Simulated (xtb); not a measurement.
xtb input:

```bash
xtb mol.xyz --gfn 1 --sp --chrg -1 --uhf 0
```
mol.xyz:
```
9

C      0.78795820     1.54784882     0.21221775
C      0.28902993     0.60427555    -0.58651723
C     -0.62032961    -0.41667002    -0.24222137
C     -0.41497079    -1.63558151     0.34267517
H      1.51309580     2.29090719    -0.13309180
H      0.52049195     1.65172282     1.27959290
H     -1.64428815    -0.23030318    -0.58744657
H      0.57097782    -1.94120393     0.67658602
H     -1.21040375    -2.37036004     0.40743355
```

### Question
What final total energy does it print?

### Answer
-11.23612 Eh (GFN1-xTB).
